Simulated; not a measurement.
## hcp Zn

All values below come from LDA (PAW).

Settings: plane-wave cutoff 500 eV, 22×12×1 k mesh (along the axes of the cell as run), Fermi–Dirac smearing 0.1 eV, scalar-relativistic PAW data made under PBE.

Cell: relaxed at this level.

```
Property                                Value
----------------------------------  ---------
surface energy of the (10-10) face  1.54 J/m²
work function of the (10-10) face     4.93 eV
```

The slab of 12 atoms is relaxed and unreconstructed. Of the two ways to cut a (10-10) face, both its sides have the one with the long spacing between the first two atomic layers. The usual termination of hcp metals has the short spacing there and breaks fewer bonds, so these values aren't those of the usual face.

Computed values are for the static lattice.
